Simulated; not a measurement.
Input for the program: R-CCSD(T)/aug-cc-pVDZ on CH3F (SMILES CF) with ghost functions, monomers drawn apart or pushed together.

Input:
```yaml
crystal:
  periodic: [false, false, false]
  atoms:
    - {symbol: C, position_ang: [-0.54141864, -0.18690799, -0.15051109]}
    - {symbol: F, position_ang: [-0.44071388, 1.03880306, 0.51341912]}
    - {symbol: H, position_ang: [-0.57961257, -0.98034120, 0.59481929]}
    - {symbol: H, position_ang: [-1.45219744, -0.17877317, -0.74912557]}
    - {symbol: H, position_ang: [0.33353868, -0.30306221, -0.79000988]}
basis:
  gaussian:
    orbitals: aug-cc-pVDZ
    ghost_atoms:
      - {symbol: C, position_ang: [-0.36834080, 0.18367993, 4.29306278]}
      - {symbol: O, position_ang: [-0.45093370, -1.01296876, 4.23195031]}
      - {symbol: H, position_ang: [-1.26191736, 0.83143139, 4.35658294]}
      - {symbol: H, position_ang: [0.60614953, 0.70567899, 4.29335010]}
magnetization: {spin_polarized: false}
correlation: {method: ccsd_t, electrons: outside_noble_gas}
scf: {lower_state_search: off}
```

The head of its log:

```
WARN dft: RAYON_NUM_THREADS=1 ignored (pool sized by the plan → 1); use --threads N
Functional definition: HF
these checks for a lower state are left out or cut short: stability, starts, cluster_reference, orbital_swaps, neighbouring_geometries, increment
integrals: 0.27 GiB planned
1121 factors; integrals over basis functions are off by at most 1.0e-3 eV
mean field: 0.27 GiB planned
mean field evaluation 1: about -3783.0048 eV, gradient 2.1e1 eV
mean field evaluation 2: about -3783.0052 eV, gradient 2.1e1 eV
mean field evaluation 4: about -3783.9290 eV, gradient 2.4e0 eV
mean field evaluation 8: about -3783.9431 eV, gradient 9.2e-2 eV
mean field -3783.94309837 eV, -139.0573440162 hartree, gradient 1.5e-6 eV, S^2 0.000000; 0 other end points of the search recorded, 0 dependent functions left out
2 core orbitals not correlated
reference -3783.94309837 eV, -139.0573440162 hartree; 7, 7 occupied and 128, 128 virtual orbitals, 1121 factors
```

Q: What total energy does the run end on?

A: -139.4469 hartree (reference determinant -139.0573, T1 diagnostic 0.012).
